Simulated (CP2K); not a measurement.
# One shape, several levels: BN2H5 (SMILES NBN)

Wanted: a comparison of 3 runs (GFN2-xTB, GFN1-xTB, IPEA1-xTB) of BN2H5. 

The results are computed with CP2K 2026.2.

4 further runs of the same task are left out: 4 set aside as unsound or not needed.

### 1 Starting point

BN2H5: 8 atoms, total charge 0, spin state singlet. As SMILES, `NBN`. Geometry: relaxed at PBE0-D4/def2-TZVP.

Bond lengths: N1–B2 1.409 Å, B2–N3 1.409 Å, N1–H4 1.005 Å, N1–H5 1.002 Å, B2–H6 1.200 Å, N3–H7 1.003 Å, N3–H8 1.005 Å. Angles: N1–B2–N3 122.9°, N1–B2–H6 118.5°, N3–B2–H6 118.5°, B2–N1–H4 124.5°, B2–N1–H5 121.9°, B2–N3–H7 121.9°, B2–N3–H8 124.5°, H4–N1–H5 113.6°, H7–N3–H8 113.6°.

### 2 Energy and forces at GFN2-xTB (run 1)

The input, molecule.xyz:

```xyz
8

N     -0.971000     0.516500    -0.581100
B      0.194200     0.386600     0.200500
N      0.848200    -0.845200     0.401400
H     -1.426800    -0.244500    -1.053400
H     -1.423900     1.400900    -0.713700
H      0.649700     1.368600     0.718000
H      1.676700    -0.919800     0.960900
H      0.545000    -1.720300     0.011600
```

The input, qs.inp:

```
&GLOBAL
   PROJECT qs
   RUN_TYPE ENERGY_FORCE
   PRINT_LEVEL MEDIUM
&END
&FORCE_EVAL
   METHOD Quickstep
   &DFT
      CHARGE 0
      MULTIPLICITY 1
      &QS
         METHOD XTB
         EPS_DEFAULT 1.0E-10
         &XTB
            GFN_TYPE TBLITE
            &TBLITE
               METHOD GFN2
            &END
            CHECK_ATOMIC_CHARGES F
         &END
      &END
      &POISSON
         PERIODIC NONE
         POISSON_SOLVER ANALYTIC
      &END
      &SCF
         SCF_GUESS ATOMIC
         EPS_SCF 1.0E-07
         MAX_SCF 150
         ADDED_MOS 4
         &DIAGONALIZATION
            ALGORITHM STANDARD
         &END
         &MIXING
            METHOD DIRECT_P_MIXING
            ALPHA 0.4
         &END
         &SMEAR ON
            METHOD FERMI_DIRAC
            ELECTRONIC_TEMPERATURE [K] 300
         &END
      &END
      &PRINT
         &MOMENTS
            PERIODIC F
            REFERENCE COM
            MAX_MOMENT 1
         &END
         &MO ON
            ENERGIES T
            OCCUPATION_NUMBERS T
            NDIGITS 6
            &EACH
               QS_SCF 0
            &END
            ADD_LAST NUMERIC
         &END
         &HIRSHFELD OFF
         &END
      &END
   &END
   &SUBSYS
      &CELL
         ABC [angstrom] 13.1 13.1 12
         PERIODIC NONE
      &END
      &TOPOLOGY
         COORD_FILE_NAME molecule.xyz
         COORD_FILE_FORMAT XYZ
         &CENTER_COORDINATES
         &END
      &END
   &END
   &PRINT
      &FORCES ON
      &END
   &END
&END
```

Launch:

```bash
$ OMP_NUM_THREADS=1 cp2k.psmp qs.inp > qs.out
```

The program printed:

```text
CP2K| version string:                                       CP2K version 2026.2
[...]
 GLOBAL| Method name                                                        CP2K
[...]
 GLOBAL| Run type                                                   ENERGY_FORCE
[...]
                             - Atoms:                                          8
[...]
                             - Spherical basis functions:                     17
[...]
 Number of electrons:                                                         18
[...]
  *** SCF run converged in    14 steps ***
[...]
  Fermi energy:                                                -0.15125715427817
[...]
 TB_DIPOLE| Moment [Debye]         -0.38256180      -0.82484145      -0.43443527
 TB_DIPOLE| Derivative [a.u.]       0.00000000       0.00000000       0.00000000
[...]
 ENERGY| Total FORCE_EVAL ( QS ) energy [hartree]             -9.667852881075722
 FORCES| Atomic forces [hartree/bohr]
 FORCES|   Atom     x               y               z               |f|
 FORCES|      1  6.61925876E-03 -2.39179991E-03  4.10154700E-03   8.14604082E-03
 FORCES|      2  2.74690639E-03  5.96053052E-03  3.13210621E-03   7.27210479E-03
 FORCES|      3 -4.76313226E-03  6.28283097E-03 -2.01334342E-03   8.13725664E-03
 FORCES|      4  3.89786036E-04  1.48609225E-04  3.00466371E-04   5.14099111E-04
 FORCES|      5 -6.89499549E-04 -5.35991773E-04 -5.89557301E-04   1.05369570E-03
 FORCES|      6 -4.10092217E-03 -8.84633156E-03 -4.66165303E-03   1.08076896E-02
 FORCES|      7 -8.59421135E-05 -1.02836569E-03 -2.71828447E-04   1.06715170E-03
 FORCES|      8 -1.16455082E-04  4.10518219E-04  2.26262054E-06   4.26722525E-04
 FORCES| Sum    -1.53008032E-17 -5.79506061E-17 -4.33888392E-17
 FORCES| Total atomic force                                       7.39930990E-17
[...]
```

Run time: 1.1 s. Hardware: 1 thread of Intel Xeon Platinum 8375C at 2.90GHz (Ice Lake), shared host; peak memory 0.19 GiB.

### 3 The energy at GFN1-xTB (run 2)

The input, calc.inp:

```
&GLOBAL
 PROJECT_NAME calc
 RUN_TYPE ENERGY
 PRINT_LEVEL MEDIUM
&END GLOBAL

&FORCE_EVAL
 METHOD QUICKSTEP
 &DFT
  &QS
   METHOD XTB
   EPS_DEFAULT 1.0E-10
   &XTB
    GFN_TYPE 1
    CHECK_ATOMIC_CHARGES F
   &END XTB
  &END QS
  &POISSON
   PERIODIC NONE
   POISSON_SOLVER ANALYTIC
  &END POISSON
  &SCF
   SCF_GUESS ATOMIC
   EPS_SCF 1.0E-07
   MAX_SCF 150
   &DIAGONALIZATION
    ALGORITHM STANDARD
   &END DIAGONALIZATION
   &MIXING
    METHOD BROYDEN_MIXING
    ALPHA 0.4
    NBUFFER 8
   &END MIXING
  &END SCF
  &PRINT
   &MOMENTS
    PERIODIC F
    REFERENCE COM
    MAX_MOMENT 1
   &END MOMENTS
   &MO ON
    ENERGIES T
    OCCUPATION_NUMBERS T
    NDIGITS 6
    &EACH
     QS_SCF 0
    &END EACH
    ADD_LAST NUMERIC
   &END MO
   &HIRSHFELD OFF
   &END HIRSHFELD
  &END PRINT
 &END DFT
 &SUBSYS
  &CELL
   ABC 13.1 13.1 12
   PERIODIC NONE
  &END CELL
  &COORD
   N     -0.971000     0.516500    -0.581100
   B      0.194200     0.386600     0.200500
   N      0.848200    -0.845200     0.401400
   H     -1.426800    -0.244500    -1.053400
   H     -1.423900     1.400900    -0.713700
   H      0.649700     1.368600     0.718000
   H      1.676700    -0.919800     0.960900
   H      0.545000    -1.720300     0.011600
  &END COORD
  &TOPOLOGY
   &CENTER_COORDINATES
   &END CENTER_COORDINATES
  &END TOPOLOGY
 &END SUBSYS
&END FORCE_EVAL
```

Launch:

```bash
$ OMP_NUM_THREADS=1 cp2k.psmp -i calc.inp > calc.out 2>&1
```

The program printed:

```text
CP2K| version string:                                       CP2K version 2026.2
[...]
 GLOBAL| Method name                                                        CP2K
[...]
 GLOBAL| Run type                                                         ENERGY
[...]
                             - Atoms:                                          8
[...]
                             - Spherical basis functions:                     22
[...]
 Number of electrons:                                                         18
[...]
     1 NoMix/Diag. 0.40E+00    0.0     0.31818136       -10.5212729276 -1.05E+01
[...]
    31 Broy./Diag. 0.40E+00    0.0     0.00000005       -10.5672309274 -1.32E-07
  *** SCF run converged in    31 steps ***
[...]
 TB_DIPOLE| Moment [Debye]         -0.36920726      -0.79592398      -0.41915918
 TB_DIPOLE| Derivative [a.u.]       0.00000000       0.00000000       0.00000000
[...]
 ENERGY| Total FORCE_EVAL ( QS ) energy [hartree]            -10.567230927449053
[...]
```

It took 1.2 s on 1 thread of Intel Xeon Platinum 8375C at 2.90GHz (Ice Lake), shared host; peak memory 0.19 GiB.

### 4 Energy and forces at IPEA1-xTB (run 3)

The input, calc.inp:

```
&GLOBAL
  PROJECT_NAME calc
  RUN_TYPE ENERGY_FORCE
  PRINT_LEVEL MEDIUM
&END
&FORCE_EVAL
  METHOD Quickstep
  &DFT
    &QS
      METHOD XTB
      EPS_DEFAULT 1.0E-10
      &XTB
        GFN_TYPE TBLITE
        &TBLITE
          METHOD IPEA1
        &END
        CHECK_ATOMIC_CHARGES F
      &END
    &END
    &POISSON
      PERIODIC NONE
      POISSON_SOLVER ANALYTIC
    &END
    &SCF
      SCF_GUESS ATOMIC
      EPS_SCF 1.0E-07
      MAX_SCF 150
      ADDED_MOS 4
      &DIAGONALIZATION
        ALGORITHM STANDARD
      &END
      &MIXING
        METHOD DIRECT_P_MIXING
        ALPHA 0.4
      &END
      &SMEAR ON
        METHOD FERMI_DIRAC
        ELECTRONIC_TEMPERATURE [K] 300
      &END
    &END
    &PRINT
      &MOMENTS
        PERIODIC F
        REFERENCE COM
        MAX_MOMENT 1
      &END
      &MO ON
        ENERGIES T
        OCCUPATION_NUMBERS T
        NDIGITS 6
        &EACH
          QS_SCF 0
        &END
        ADD_LAST NUMERIC
      &END
      &HIRSHFELD OFF
      &END
    &END
  &END
  &SUBSYS
    &CELL
      ABC 15.1 15.1 14
      PERIODIC NONE
    &END
    &COORD
      N     -0.971000     0.516500    -0.581100
      B      0.194200     0.386600     0.200500
      N      0.848200    -0.845200     0.401400
      H     -1.426800    -0.244500    -1.053400
      H     -1.423900     1.400900    -0.713700
      H      0.649700     1.368600     0.718000
      H      1.676700    -0.919800     0.960900
      H      0.545000    -1.720300     0.011600
    &END
    &TOPOLOGY
      &CENTER_COORDINATES
      &END
    &END
  &END
  &PRINT
    &FORCES ON
    &END
  &END
&END
```

Launch:

```bash
$ OMP_NUM_THREADS=1 cp2k.psmp -i calc.inp -o calc.out
```

The program printed:

```text
CP2K| version string:                                       CP2K version 2026.2
[...]
 GLOBAL| Method name                                                        CP2K
[...]
 GLOBAL| Run type                                                   ENERGY_FORCE
[...]
                             - Atoms:                                          8
[...]
                             - Spherical basis functions:                     25
[...]
 Number of electrons:                                                         18
[...]
  *** SCF run converged in    16 steps ***
[...]
  Fermi energy:                                                -0.26788956117849
[...]
 TB_DIPOLE| Moment [Debye]         -0.51112963      -1.10191157      -0.58040703
 TB_DIPOLE| Derivative [a.u.]       0.00000000       0.00000000       0.00000000
[...]
 ENERGY| Total FORCE_EVAL ( QS ) energy [hartree]            -12.108054151119720
 FORCES| Atomic forces [hartree/bohr]
 FORCES|   Atom     x               y               z               |f|
 FORCES|      1  1.29330080E-02 -7.48666055E-03  7.43565381E-03   1.66913669E-02
 FORCES|      2  8.20641657E-03  1.77446810E-02  9.33684665E-03   2.16655414E-02
 FORCES|      3 -1.12984441E-02  1.08598777E-02 -5.60854085E-03   1.66447443E-02
 FORCES|      4 -8.03207044E-03 -5.87036873E-03 -6.77656239E-03   1.20373246E-02
 FORCES|      5 -1.07642120E-02  9.85921512E-03 -5.44470981E-03   1.55793853E-02
 FORCES|      6 -2.78936668E-03 -6.02221289E-03 -3.17250351E-03   7.35611264E-03
 FORCES|      7  1.19361678E-02 -7.18502636E-03  6.80486963E-03   1.55049333E-02
 FORCES|      8 -1.91499191E-04 -1.18995053E-02 -2.57505351E-03   1.21764444E-02
 FORCES| Sum     3.72152396E-17  7.63278329E-17  7.02563008E-17
 FORCES| Total atomic force                                       1.10212794E-16
[...]
```

Run time: 1.1 s. Hardware: 1 thread of Intel Xeon Platinum 8375C at 2.90GHz (Ice Lake), shared host; peak memory 0.19 GiB.

### 5 All runs side by side

```tsv
run	level	task	added orbitals	energy (Eh)	dipole moment (D)	HOMO energy (eV)	LUMO energy (eV)	wall time
1	GFN2-xTB	gradient	4	-9.667853	1.01	-9.76	-3.22	1.1 s
2	GFN1-xTB	energy	0	-10.567231	0.97	-10.55	–	1.2 s
3	IPEA1-xTB	gradient	4	-12.108054	1.35	-11.26	-6.39	1.1 s
```

### 6 Outcome

| quantity | value |
| --- | --- |
| run 3: total energy | -12.10805 Eh |
| run 3: dipole moment (from atomic charges alone) | 1.35 D |
| run 3: HOMO energy | -11.26 eV |
| run 3: LUMO energy | -6.39 eV |
| run 3: HOMO–LUMO gap | 4.86 eV |
| run 3: largest force on an atom | 1.114 eV/Å |

**Reading.** The dipole moment (its size) runs from 0.97 D (GFN1-xTB) to 1.35 D (IPEA1-xTB). Force-field and semi-empirical energies have zeros of their own, so their totals don't compare. All runs together took 3.5 s, the longest 1.2 s.
